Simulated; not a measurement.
Molecule: C$_{4}$H$_{10}$N (charge 0, doublet). It need not be the lowest isomer of its formula. SMILES: [CH2]CNCC
Geometry from a B3LYP-D3(BJ)/def2-TZVP optimisation:
```
N
H 1 1.0126
C 1 1.4583 2 108.65
H 3 1.1010 1 107.81 2 -174.73
H 3 1.1060 4 105.01 1 120.16
C 1 1.4601 2 109.69 3 125.97
H 6 1.0921 1 107.26 2 41.67
H 6 1.1036 7 106.77 1 120.12
C 3 1.4805 4 109.59 5 118.07
H 9 1.0807 3 120.61 4 -81.49
H 9 1.0814 10 118.98 3 -170.07
C 6 1.5238 7 109.01 8 117.88
H 12 1.0909 6 110.29 7 62.81
H 12 1.0912 13 108.08 6 -122.49
H 12 1.0918 13 108.72 14 -116.33
```
Charge 0, spin multiplicity 2.


Property: enthalpy of formation at 298 K (from the atomisation energy, B3LYP-D3(BJ)/def2-TZVP harmonic zero-point and thermal terms from the program, and the atoms' enthalpies of formation in the G2/97 table; no spin-orbit terms, and no core term in the frozen-core levels), in kcal/mol. Correlated levels leave the core frozen unless marked. UHF or UKS for open shells. No spin-orbit coupling. No relativistic terms. The coupled-cluster limit lacks core correlation, which all-electron functionals hold. CBS(X,Y): correlation extrapolated as X^-3; Hartree-Fock from the larger set. The bracket is a focal-point correction in the basis named.

```csv
level,program,enthalpy of formation at 298 K (kcal/mol),minus last row
HF/cc-pVTZ,unnamed code,385.4,349.6
PBE0/def2-SVP,unnamed code,15.8,-20.0
PBE0/def2-TZVP,unnamed code,28.3,-7.5
r2SCANh-D4/def2-TZVPD,unnamed code + dftd4,36.0,0.2
B2GP-PLYP-D3(BJ)/def2-TZVPD,unnamed code + dftd3,50.0,14.2
MP2/cc-pVTZ,unnamed code,57.2,21.4
CCSD(T)/STO-3G,unnamed code,17.0,-18.8
CCSD(T)/6-31G*,unnamed code,158.2,122.4
"RI-MP2/CBS(cc-pVTZ,cc-pVQZ)+[CCSD(T)-MP2]/cc-pVTZ",unnamed code,34.2,-1.6
"CCSD(T)/CBS(cc-pVTZ,cc-pVQZ)",unnamed code,35.8,0.0
```
